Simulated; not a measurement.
A run for the program: R-CCSD(T)/aug-cc-pVTZ on hydrogen isocyanide (SMILES [C-]#[NH+]).

Input:
```yaml
crystal:
  periodic: [false, false, false]
  atoms:
    - {symbol: C, position_ang: [-0.16911623, 0.29580944, -1.61664731]}
    - {symbol: N, position_ang: [-0.15244065, 0.26138366, -0.45398306]}
    - {symbol: H, position_ang: [-0.13826659, 0.23092218, 0.54681809]}
basis:
  gaussian:
    orbitals: aug-cc-pVTZ
magnetization: {spin_polarized: false}
correlation: {method: ccsd_t, electrons: outside_noble_gas}
scf: {lower_state_search: off}
```

Program output:

```
Functional definition: HF
[...]
these checks for a lower state are left out or cut short: stability, starts, cluster_reference, orbital_swaps, neighbouring_geometries, increment
integrals: 0.16 GiB planned
678 factors; integrals over basis functions are off by at most 1.3e-3 eV
mean field: 0.16 GiB planned
mean field evaluation 1: about -2526.5324 eV, gradient 2.5e1 eV
mean field evaluation 2: about -2526.5354 eV, gradient 2.5e1 eV
mean field evaluation 4: about -2527.7411 eV, gradient 3.3e0 eV
mean field evaluation 8: about -2527.7695 eV, gradient 8.8e-5 eV
mean field -2527.76947260 eV, -92.8938147343 hartree, gradient 2.3e-6 eV, S^2 0.000000; 0 other end points of the search recorded, 0 dependent functions left out
2 core orbitals not correlated
reference -2527.76947260 eV, -92.8938147343 hartree; 5, 5 occupied and 108, 108 virtual orbitals, 678 factors
second order -9.17354194 eV of doubles, -0.00000000 eV of singles
coupled cluster: 0.35 GiB planned
cycle   1  -9.05666473 eV  change    1.2e-1 eV  update   7.9e-2
cycle   2  -9.33734030 eV  change   -2.8e-1 eV  update   2.5e-2
cycle   3  -9.41063367 eV  change   -7.3e-2 eV  update   1.3e-2
cycle   4  -9.40304892 eV  change    7.6e-3 eV  update   2.9e-3
cycle   5  -9.40422599 eV  change   -1.2e-3 eV  update   1.2e-3
cycle   6  -9.40436782 eV  change   -1.4e-4 eV  update   3.3e-4
cycle   7  -9.40420507 eV  change    1.6e-4 eV  update   9.4e-5
cycle   8  -9.40420872 eV  change   -3.7e-6 eV  update   3.8e-5
cycle   9  -9.40419627 eV  change    1.2e-5 eV  update   9.3e-6
cycle  10  -9.40418866 eV  change    7.6e-6 eV  update   3.5e-6
perturbative correction -0.48363923 eV, -0.0177734139 hartree
Total energy: -2537.65730049 eV, -93.2571857071 hartree
Checks for a lower state left out: stability, starts, cluster_reference, orbital_swaps, neighbouring_geometries, increment
```

The calculation finished and met its thresholds.

Cost: roughly 3 core-seconds.
